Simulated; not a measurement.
`C=C/C=C/C`. Charge 0, multiplicity 1.

Cartesian coordinates in Å:
```
C -0.745 -0.104 2.549
C -0.535 0.480 1.369
C -0.012 -0.197 0.203
C 0.195 0.397 -0.975
C 0.731 -0.274 -2.188
H -0.527 -1.156 2.704
H -1.139 0.448 3.394
H -0.766 1.537 1.250
H 0.221 -1.255 0.313
H -0.044 1.455 -1.067
H 1.656 0.204 -2.527
H 0.940 -1.329 -2.003
H 0.024 -0.206 -3.022
```

(1) List the harmonic frequencies (cm⁻¹, unscaled) at PBE0-D4/def2-TZVP. (Best estimate.)

(2) Is this a minimum?

(3) Give the ideal-gas thermochemistry at 298.15 K and 1 bar (rigid rotor, harmonic oscillator; point group Cs, symmetry number 1).

(4) And at 400, 500, 600, 800 and 1000 K?

Answers

(1) The calculation gave: 137, 195, 214, 263, 450, 486, 651, 853, 910, 932, 983, 991, 1046, 1062, 1115, 1216, 1291, 1319, 1333, 1403, 1448, 1468, 1481, 1685, 1741, 3034, 3086, 3125, 3140, 3147, 3154, 3159, 3248.

(2) Yes, all 33 modes are real.

(3) Zero-point energy 297.7 kJ/mol; H(298) − E = 316.2 kJ/mol; entropy 315.8 J/(mol·K), of which translation 161.5, rotation 106.0, vibration 48.4; G(298) − E = 222.0 kJ/mol.

(4) 
| T (K) | H − E (kJ/mol) | S (J/mol/K) | G − E (kJ/mol) |
| --- | --- | --- | --- |
| 400 | 327.4 | 347.9 | 188.2 |
| 500 | 340.8 | 377.9 | 151.9 |
| 600 | 356.5 | 406.3 | 112.7 |
| 800 | 393.0 | 458.6 | 26.1 |
| 1000 | 434.9 | 505.3 | -70.4 |

Wall times of runs on this molecule (13 atoms): PBE0-D4/def2-TZVP relaxation, 21 s; PBE0-D4/def2-TZVP vibrational analysis, 2.5 min. They ran on 4 threads of Arm Neoverse V2. The hosts were shared, and the program was a development build.
